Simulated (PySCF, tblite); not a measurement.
# C2H6ClNS, a cluster of ions as drawn: infrared bands, NMR shifts, interaction energy and core binding energies, part 4 of 4

tblite 0.8.0 and PySCF 2.14.0. Atoms count from 0, parts from 1.

## (10) Counterpoise and decomposition: minimum 2 of the search, PBE0-D3(BJ)/def2-TZVP

What the job is given:

```
{"job": {"kind": "inter", "xc": "PBE0", "basis": "def2-TZVP", "disp": "d3bj"}, "charge": 0, "multiplicity": 1, "parts": [{"atoms": "0-5", "charge": -1, "multiplicity": 1}, {"atoms": "6-10", "charge": 1, "multiplicity": 1}]}
C     -0.645798    -0.182949     0.261487
C      0.571357     0.197404    -0.097765
S      1.663998    -0.706037    -1.134751
Cl     1.248172     1.692930     0.443246
H     -1.253233     0.427475     0.904231
H     -1.053418    -1.115618    -0.082023
N     -0.218901    -3.149942    -1.991111
H      0.087215    -4.008181    -1.548885
H     -1.230725    -3.120419    -1.953023
H      0.806386    -1.724210    -1.399323
H      0.054005    -3.189106    -2.965820
```

Method: PBE0-D3(BJ)/def2-TZVP interaction energy, counterpoise and uncorrected, gas phase.

What it wrote:

```text
part 1, own basis, geometry of the cluster
coarse grid: 6664 points
cycle   1  E = -935.4340221647  dE =  3.875e-01  |g| = 4.484e-01  |ddm| = 2.080e+00
cycle   2  E = -935.4310259377  dE =  2.996e-03  |g| = 5.078e-01  |ddm| = 1.603e+00
cycle   3  E = -935.4989246496  dE = -6.790e-02  |g| = 9.827e-02  |ddm| = 7.341e-01
cycle   4  E = -935.5009427260  dE = -2.018e-03  |g| = 4.623e-02  |ddm| = 1.400e-01
cycle   5  E = -935.5014625381  dE = -5.198e-04  |g| = 1.212e-02  |ddm| = 4.417e-02
cycle   6  E = -935.5014971652  dE = -3.463e-05  |g| = 2.004e-03  |ddm| = 1.183e-02
cycle   7  E = -935.5014980082  dE = -8.429e-07  |g| = 6.443e-04  |ddm| = 2.834e-03
final grid: 56656 points
cycle   8  E = -935.4999758911  dE = -1.560e-05  |g| = 8.509e-03  |ddm| = 3.363e-02
cycle   9  E = -935.4999477848  dE =  2.811e-05  |g| = 1.265e-02  |ddm| = 1.765e-02
cycle  10  E = -935.4999912904  dE = -4.351e-05  |g| = 1.482e-03  |ddm| = 1.256e-02
cycle  11  E = -935.4999918687  dE = -5.782e-07  |g| = 3.017e-04  |ddm| = 1.345e-03
cycle  12  E = -935.4999918918  dE = -2.309e-08  |g| = 1.033e-04  |ddm| = 4.031e-04
cycle  13  E = -935.4999918943  dE = -2.539e-09  |g| = 3.235e-05  |ddm| = 1.087e-04
cycle  14  E = -935.4999918946  dE = -2.833e-10  |g| = 7.290e-06  |ddm| = 4.555e-05
converged SCF energy = -935.4999918946

part 2, own basis, geometry of the cluster
coarse grid: 3544 points
cycle   1  E = -56.6991471044  dE =  1.510e-01  |g| = 1.727e-01  |ddm| = 1.150e+00
cycle   2  E = -56.6877826697  dE =  1.136e-02  |g| = 3.099e-01  |ddm| = 3.523e-01
cycle   3  E = -56.7153131563  dE = -2.753e-02  |g| = 2.856e-02  |ddm| = 1.755e-01
cycle   4  E = -56.7154351049  dE = -1.219e-04  |g| = 8.790e-03  |ddm| = 1.818e-02
cycle   5  E = -56.7154722183  dE = -3.711e-05  |g| = 9.536e-04  |ddm| = 8.216e-03
cycle   6  E = -56.7154723961  dE = -1.779e-07  |g| = 2.994e-04  |ddm| = 4.237e-04
final grid: 32480 points
cycle   7  E = -56.7098677539  dE = -1.247e-05  |g| = 5.940e-03  |ddm| = 9.047e-03
cycle   8  E = -56.7098491279  dE =  1.863e-05  |g| = 1.051e-02  |ddm| = 7.198e-03
cycle   9  E = -56.7098748913  dE = -2.576e-05  |g| = 5.621e-04  |ddm| = 5.242e-03
cycle  10  E = -56.7098750083  dE = -1.171e-07  |g| = 8.771e-05  |ddm| = 4.691e-04
cycle  11  E = -56.7098750109  dE = -2.613e-09  |g| = 1.149e-05  |ddm| = 5.698e-05
cycle  12  E = -56.7098750110  dE = -2.962e-11  |g| = 4.502e-07  |ddm| = 5.865e-06
converged SCF energy = -56.7098750110

part 1, own basis, relaxed alone: E = -935.5065870181 (as before)

part 2, own basis, relaxed alone: E = -56.8538173778 (as before)

cluster
final grid: 89136 points
cycle   1  E = -992.4926975572  dE = -2.140e-01  |g| = 4.785e-01  |ddm| = 1.661e+00
cycle   2  E = -992.4838037513  dE =  8.894e-03  |g| = 5.287e-01  |ddm| = 1.004e+00
cycle   3  E = -992.5657957414  dE = -8.199e-02  |g| = 1.039e-01  |ddm| = 5.081e-01
cycle   4  E = -992.5679602108  dE = -2.164e-03  |g| = 4.424e-02  |ddm| = 9.440e-02
cycle   5  E = -992.5684123339  dE = -4.521e-04  |g| = 1.180e-02  |ddm| = 3.241e-02
cycle   6  E = -992.5684400938  dE = -2.776e-05  |g| = 3.044e-03  |ddm| = 9.403e-03
cycle   7  E = -992.5684420618  dE = -1.968e-06  |g| = 6.784e-04  |ddm| = 2.435e-03
cycle   8  E = -992.5684421674  dE = -1.056e-07  |g| = 1.987e-04  |ddm| = 7.470e-04
cycle   9  E = -992.5684421767  dE = -9.281e-09  |g| = 7.938e-05  |ddm| = 2.176e-04
cycle  10  E = -992.5684421782  dE = -1.493e-09  |g| = 1.873e-05  |ddm| = 7.152e-05
cycle  11  E = -992.5684421782  dE = -8.504e-11  |g| = 4.466e-06  |ddm| = 1.866e-05
converged SCF energy = -992.5684421782

part 1 in the basis of the cluster
final grid: 89136 points
cycle   1  E = -935.5011828789  dE = -1.190e-03  |g| = 6.224e-03  |ddm| = 6.189e-01
cycle   2  E = -935.5012117092  dE = -2.883e-05  |g| = 5.688e-03  |ddm| = 4.496e-02
cycle   3  E = -935.5012205878  dE = -8.879e-06  |g| = 2.325e-03  |ddm| = 9.499e-03
cycle   4  E = -935.5012222195  dE = -1.632e-06  |g| = 9.590e-04  |ddm| = 3.933e-03
cycle   5  E = -935.5012224535  dE = -2.340e-07  |g| = 1.480e-04  |ddm| = 1.361e-03
cycle   6  E = -935.5012224588  dE = -5.256e-09  |g| = 6.611e-05  |ddm| = 2.408e-04
cycle   7  E = -935.5012224598  dE = -1.066e-09  |g| = 3.092e-05  |ddm| = 1.086e-04
cycle   8  E = -935.5012224601  dE = -2.551e-10  |g| = 5.418e-06  |ddm| = 3.359e-05
converged SCF energy = -935.5012224601

part 2 in the basis of the cluster
final grid: 89136 points
cycle   1  E = -56.7099894213  dE = -1.356e-04  |g| = 1.237e-03  |ddm| = 1.033e-01
cycle   2  E = -56.7099899327  dE = -5.114e-07  |g| = 2.363e-04  |ddm| = 5.867e-03
cycle   3  E = -56.7099899281  dE =  4.601e-09  |g| = 2.945e-04  |ddm| = 7.034e-04
cycle   4  E = -56.7099899515  dE = -2.335e-08  |g| = 1.009e-04  |ddm| = 1.984e-04
cycle   5  E = -56.7099899536  dE = -2.112e-09  |g| = 1.248e-06  |ddm| = 4.527e-05
cycle   6  E = -56.7099899536  dE = -6.395e-13  |g| = 4.735e-07  |ddm| = 3.710e-06
converged SCF energy = -56.7099899536

Interaction energy (kcal/mol)
  counterpoise     -225.512
  uncorrected      -226.369
  dispersion part    -1.347
  deformation        94.375
  binding          -131.137

Decomposition of the uncorrected value (kcal/mol)
  electrostatic    -129.495
  Pauli              86.297
  orbital          -181.824
  dispersion         -1.347

Charge of each part in the cluster: -0.546 0.546
```

Wall time 2.2 min (1 thread of Intel Xeon at 2.50GHz, shared host); peak memory 0.72 GiB.

Counterpoise interaction energy: -225.5 kcal/mol.

At this geometry H9 has moved to S2 of another part (1.36 Å), so this energy is mostly that of cutting a chemical bond between strained fragments, not an intermolecular interaction.

## (11) Shielding tensors: minimum 2 of the search, PBE0/pcSseg-1

Same as in step 10 but for these lines:

```diff
@@ -1,2 +1,2 @@
-{"job": {"kind": "inter", "xc": "PBE0", "basis": "def2-TZVP", "disp": "d3bj"}, "charge": 0, "multiplicity": 1, "parts": [{"atoms": "0-5", "charge": -1, "multiplicity": 1}, {"atoms": "6-10", "charge": 1, "multiplicity": 1}]}
+{"job": {"kind": "nmr", "xc": "PBE0", "basis": "pcSseg-1", "pop": false}, "charge": 0, "multiplicity": 1, "parts": [{"atoms": "0-5", "charge": -1, "multiplicity": 1}, {"atoms": "6-10", "charge": 1, "multiplicity": 1}]}
 C     -0.645798    -0.182949     0.261487
```

Level: GIAO PBE0/pcSseg-1 NMR shielding, non-relativistic, gas phase.

What it wrote:

```text
coarse grid: 10208 points
cycle   1  E = -992.3570571495  dE =  4.117e-01  |g| = 4.504e-01  |ddm| = 2.994e+00
cycle   2  E = -992.3195192740  dE =  3.754e-02  |g| = 6.149e-01  |ddm| = 7.535e-01
cycle   3  E = -992.4021860558  dE = -8.267e-02  |g| = 1.040e-01  |ddm| = 5.146e-01
cycle   4  E = -992.4050613862  dE = -2.875e-03  |g| = 3.142e-02  |ddm| = 1.393e-01
cycle   5  E = -992.4052612584  dE = -1.999e-04  |g| = 1.023e-02  |ddm| = 2.984e-02
cycle   6  E = -992.4052836394  dE = -2.238e-05  |g| = 1.813e-03  |ddm| = 1.081e-02
cycle   7  E = -992.4052842215  dE = -5.821e-07  |g| = 3.869e-04  |ddm| = 1.899e-03
final grid: 89136 points
cycle   8  E = -992.4330150685  dE = -2.475e-05  |g| = 8.393e-03  |ddm| = 2.133e-02
cycle   9  E = -992.4330019485  dE =  1.312e-05  |g| = 1.106e-02  |ddm| = 1.626e-02
cycle  10  E = -992.4330301177  dE = -2.817e-05  |g| = 8.150e-04  |ddm| = 1.033e-02
cycle  11  E = -992.4330302495  dE = -1.317e-07  |g| = 2.360e-04  |ddm| = 1.198e-03
cycle  12  E = -992.4330302625  dE = -1.301e-08  |g| = 6.920e-05  |ddm| = 2.868e-04
cycle  13  E = -992.4330302634  dE = -9.422e-10  |g| = 2.634e-05  |ddm| = 7.600e-05
converged SCF energy = -992.4330302634

GIAO shielding tensors (ppm)
atom      isotropic    diamagn.    paramagn.     s11        s22        s33       span
  0 C       75.658     254.478    -178.820    -26.305    111.738    141.541    167.846
  1 C       32.545     257.631    -225.086    -71.059     67.403    101.291    172.349
  2 S      487.137    1055.949    -568.811    245.003    425.124    791.284    546.281
  3 Cl     655.514    1147.020    -491.506    453.900    528.908    983.735    529.835
  4 H       26.564      30.998      -4.434     23.122     24.273     32.297      9.175
  5 H       26.359      32.761      -6.402     23.085     25.518     30.475      7.390
  6 N      241.719     313.726     -72.007    230.700    243.688    250.768     20.068
  7 H       30.747      28.298       2.449     25.483     26.197     40.560     15.077
  8 H       30.571      29.432       1.139     25.037     26.597     40.079     15.043
  9 H       20.170      26.369      -6.199      8.089     12.726     39.695     31.606
 10 H       30.970      28.142       2.828     25.718     26.748     40.443     14.726

== part 1 alone, relaxed ==
coarse grid: 6664 points
cycle   1  E = -935.3243630621  dE =  3.605e-01  |g| = 4.211e-01  |ddm| = 2.486e+00
cycle   2  E = -935.3290976193  dE = -4.735e-03  |g| = 4.516e-01  |ddm| = 1.154e+00
cycle   3  E = -935.3766772465  dE = -4.758e-02  |g| = 1.064e-01  |ddm| = 5.815e-01
cycle   4  E = -935.3795077323  dE = -2.830e-03  |g| = 2.913e-02  |ddm| = 1.535e-01
cycle   5  E = -935.3796996464  dE = -1.919e-04  |g| = 8.208e-03  |ddm| = 3.604e-02
cycle   6  E = -935.3797163805  dE = -1.673e-05  |g| = 1.663e-03  |ddm| = 1.145e-02
cycle   7  E = -935.3797169869  dE = -6.064e-07  |g| = 3.397e-04  |ddm| = 2.075e-03
final grid: 56656 points
cycle   8  E = -935.4053414540  dE = -1.276e-05  |g| = 6.631e-03  |ddm| = 1.594e-02
cycle   9  E = -935.4053234737  dE =  1.798e-05  |g| = 1.008e-02  |ddm| = 1.832e-02
cycle  10  E = -935.4053515105  dE = -2.804e-05  |g| = 9.548e-04  |ddm| = 1.387e-02
cycle  11  E = -935.4053517543  dE = -2.438e-07  |g| = 1.511e-04  |ddm| = 1.542e-03
cycle  12  E = -935.4053517596  dE = -5.327e-09  |g| = 5.934e-05  |ddm| = 2.437e-04
cycle  13  E = -935.4053517606  dE = -9.595e-10  |g| = 1.892e-05  |ddm| = 9.189e-05
converged SCF energy = -935.4053517606

GIAO shielding tensors (ppm)
atom      isotropic    diamagn.    paramagn.     s11        s22        s33       span
  0 C       95.686     252.462    -156.776      8.805    124.125    154.128    145.323
  1 C        7.896     253.607    -245.711   -108.707     39.054     93.342    202.049
  2 S      435.433    1056.722    -621.289    304.144    398.630    603.525    299.381
  3 Cl     590.118    1147.158    -557.040    299.292    412.711   1058.352    759.060
  4 H       27.870      31.176      -3.306     23.576     25.032     35.002     11.426
  5 H       27.775      31.334      -3.559     25.290     26.026     32.010      6.720

== part 2 alone, relaxed ==
coarse grid: 3544 points
cycle   1  E = -56.8150444921  dE =  2.295e-01  |g| = 1.177e-01  |ddm| = 1.537e+00
cycle   2  E = -56.8201589774  dE = -5.114e-03  |g| = 4.620e-02  |ddm| = 1.922e-01
cycle   3  E = -56.8202907080  dE = -1.317e-04  |g| = 4.003e-02  |ddm| = 3.853e-02
cycle   4  E = -56.8205933499  dE = -3.026e-04  |g| = 5.983e-04  |ddm| = 1.746e-02
cycle   5  E = -56.8205934254  dE = -7.544e-08  |g| = 2.934e-05  |ddm| = 4.546e-04
final grid: 32480 points
cycle   6  E = -56.8201182740  dE = -7.486e-06  |g| = 6.614e-03  |ddm| = 8.627e-03
cycle   7  E = -56.8201148778  dE =  3.396e-06  |g| = 7.925e-03  |ddm| = 6.408e-03
cycle   8  E = -56.8201268645  dE = -1.199e-05  |g| = 5.820e-05  |ddm| = 3.477e-03
cycle   9  E = -56.8201268652  dE = -6.226e-10  |g| = 2.847e-06  |ddm| = 2.929e-05
converged SCF energy = -56.8201268652

GIAO shielding tensors (ppm)
atom      isotropic    diamagn.    paramagn.     s11        s22        s33       span
  0 N      230.073     313.353     -83.279    230.063    230.077    230.080      0.016
  1 H       26.122      26.084       0.038     20.815     20.815     36.737     15.922
  2 H       26.122      26.083       0.038     20.814     20.815     36.736     15.922
  3 H       26.120      26.082       0.039     20.813     20.813     36.734     15.921
  4 H       26.120      26.080       0.039     20.812     20.813     36.733     15.921
```

It took 36 s on 1 thread of Intel Xeon at 2.50GHz, shared host; peak memory 0.71 GiB.

In short: δ C1 154.4, C0 111.3, S2 17, Cl3 294, H9 11.55, H5 5.36 ppm.

## (12) Comparing the runs

Energies in kcal/mol, with wall time:

```
                                           run  counterpoise  BSSE  electrostatic  Pauli  orbital  dispersion     time
                         PBE0-D3(BJ)/def2-TZVP        -213.7  0.92         -132.6  88.16   -168.6       -1.60  2.2 min
                         TPSS-D3(BJ)/def2-TZVP        -209.7  0.96         -132.9  94.59   -170.1       -2.23  3.6 min
                           r2SCAN-D4/def2-TZVP        -211.0  0.88         -132.8  91.71   -170.3       -0.48  3.2 min
minimum 2 of the search, PBE0-D3(BJ)/def2-TZVP        -225.5  0.86         -129.5  86.30   -181.8       -1.35  2.2 min
```

## (13) Summary of results

The summary covers parts 1 to 4.

| quantity | value |
| --- | --- |
| binding energy (GFN2-xTB) | -130.2 kcal/mol (rough: tight binding is poor for bare ions) |
| strongest single infrared mode (GFN2-xTB) | 1980 cm⁻¹ |
| $^{13}$C shifts against TMS (PBE0/pcSseg-1) | 149.9, 115.3 ppm |
| $^{1}$H shifts against TMS (PBE0/pcSseg-1) | 13.00, 5.37, 5.35, 1.27, 1.10, 0.96 ppm |
| $^{33}$S shifts against CS2 (PBE0/pcSseg-1) | 30 ppm |
| $^{35}$Cl shifts against HCl (PBE0/pcSseg-1) | 292 ppm |
| $^{15}$N shifts against NH3 (PBE0/pcSseg-1) | 34.9 ppm |
| interaction energy, counterpoise (PBE0-D3(BJ)/def2-TZVP) | -213.7 kcal/mol |
| superposition error | 0.92 kcal/mol |
| binding energy (with deformation) | -131.6 kcal/mol |
| ΔG of binding, 298 K, 1 atm (xTB thermal terms) | -124.2 kcal/mol |
| S2p binding energies, SCAN/pcX-2 | S2 169.11 eV |
| range of the interaction energy over the runs of this table | -225.5 to -209.7 kcal/mol |

Bonds broke on relaxing, so the results belong to the rearranged structure. New bonds formed on relaxing, so the results belong to the rearranged structure. In the structure that the search hands on, at its xTB geometry, the leading contact, judged by the atoms' radii, is S2···H8 (bond, 1.37 Å). At GFN2-xTB the lowest mode is imaginary (42i cm⁻¹), so the geometry is not a minimum there. Shifts at one fixed geometry are not the observed spectrum, which averages over the motion. At this geometry H8 has moved to S2 of another part (1.37 Å), so this energy is mostly that of cutting a chemical bond between strained fragments, not an intermolecular interaction. The parts are strongly deformed in the cluster, so the interaction energy holds bonds cut by the partition and is not to be read as the attraction of intact molecules. With harmonic xTB thermal terms the free energy of binding in the gas phase is about -124.2 kcal/mol; soft modes make that rough, and the xTB geometry has an imaginary mode. The geometry is that of tight binding, not a minimum at this level, so the binding values are rough. The interaction energy runs from -225.5 (minimum 2 of the search, PBE0-D3(BJ)/def2-TZVP) to -209.7 kcal/mol (TPSS-D3(BJ)/def2-TZVP).
